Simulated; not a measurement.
1T (CdI2-type) HfSe₂, treated with r²SCANh (PAW).

Numerical settings: plane-wave cutoff 520 eV, 9×9×4 k mesh (along the axes of the cell as run), Fermi–Dirac smearing 0.01 eV, scalar-relativistic PAW data made under PBE.

Cell (relaxed at this level):

HfSe$_{2}$ is taken in the trigonal space group P-3m1 (No. 164), the CdI2 type structure, Pearson symbol hP3. Cell: a = b = 3.773 Å, c = 6.462 Å, α = β = 90.00°, γ = 120.00°. Hf on 1a is surrounded by 6 Se at 2.674 Å (octahedral). Se on 2d has 3 Hf at 2.674 Å (trigonal pyramidal). (Neighbours: up to the widest gap in distance over summed covalent radii, below 1.35, at either atom; cation-cation and far metal-metal contacts left out.)

### Question
Predict the band gap and smallest direct gap on the k points sampled.

### Answer

band gap: 1.40 eV
smallest direct gap on the k points sampled: 2.34 eV

Note: the cell comes from a level without a dispersion term, which matters for the spacing of layers, chains or molecules; the cell has widely spaced layers and the level no dispersion term, so their spacing and the moduli can rest on weak binding.

Spin–orbit coupling is not included.

The computed numbers hold no vibrational or temperature effects.
